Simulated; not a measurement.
We consider hcp Mg, described by HSE06 (PAW).

A relaxed, unreconstructed slab of the (0001) face has 4 atoms, two equal faces of 8.750 Å² each and an energy of -7695.6429 eV. A bulk cell of 2 atoms with the same orientation and in-plane k mesh has -3848.1437 eV. Energies are extrapolated to zero smearing.

Settings: plane-wave cutoff 500 eV, 12×12×1 k mesh (along the axes of the cell as run), Fermi–Dirac smearing 0.1 eV, scalar-relativistic PAW data made under PBE.

Worked out: γ = (E_slab − N E_bulk per atom)/2A = [-7695.6429 − 4 × (-3848.1437/2)]/(2 × 8.750) = 0.0368 eV/Å². With 16.022 J/m² per eV/Å² this is 0.59 J/m², or 0.32 eV per surface cell and face.

Note: exact exchange on metals is sensitive to the k mesh and can open a false gap; the run warned that the count of filled bands differs between k points; the run warned that its SCF threshold was loose for the stress; the run warned that its exchange threshold was loose for the stress.
